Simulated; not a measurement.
Job for the program: R-CAM-B3LYP/def2-TZVPPD on H2O (SMILES O) with ghost functions. Files ending in .json are basis or fitting sets from the Basis Set Exchange.

Input:
```yaml
crystal:
  periodic: [false, false, false]
  atoms:
    - {symbol: O, position_ang: [0.68714879, 0.14477863, 0.20756427]}
    - {symbol: H, position_ang: [0.35833907, -0.31763342, -0.57005566]}
    - {symbol: H, position_ang: [-0.07470795, 0.59903684, 0.61143557]}
basis:
  gaussian:
    orbitals: def2-TZVPPD.json
    ghost_atoms:
      - {symbol: O, position_ang: [-0.90497434, 0.69444666, 2.43326246]}
      - {symbol: C, position_ang: [-0.25132224, -0.04032354, 3.13803508]}
      - {symbol: O, position_ang: [0.78768454, -0.76478104, 2.75242524]}
      - {symbol: H, position_ang: [-0.45821503, -0.18843786, 4.20525558]}
      - {symbol: H, position_ang: [0.94295542, -0.60523084, 1.78443835]}
hamiltonian:
  xc: {name: CAM-B3LYP}
scf: {lower_state_search: off}
```

The log:

```
WARN dft: RAYON_NUM_THREADS=1 ignored (pool sized by the plan → 1); use --threads N
Functional definition: CAM-B3LYP
these checks for a lower state are left out or cut short: stability, starts, cluster_reference, orbital_swaps, neighbouring_geometries, increment
integrals: 0.14 GiB planned
926 factors; their error is unknown
integrals: 0.17 GiB planned
313 factors; integrals over basis functions are off by at most 4.0e-5 eV
mean field: 1.14 GiB planned
mean field evaluation 1: about -2076.2691 eV, gradient 4.9e1 eV
mean field evaluation 2: about -2072.8102 eV, gradient 6.7e1 eV
mean field evaluation 4: about -2080.0638 eV, gradient 2.5e-1 eV
mean field evaluation 8: about -2080.0684 eV, gradient 2.3e-1 eV
mean field -2080.06849418 eV, -76.4411072400 hartree, gradient 9.5e-6 eV, S^2 0.000000; 0 other end points of the search recorded, 0 dependent functions left out
reference -2080.06858615 eV, -76.4411106200 hartree; 5, 5 occupied and 220, 220 virtual orbitals, 926 factors
Total energy: -2080.06858615 eV, -76.4411106200 hartree
Checks for a lower state left out: stability, starts, cluster_reference, orbital_swaps, neighbouring_geometries, increment
```

The run converged.

Cost: around 2.7 core-seconds (rough).
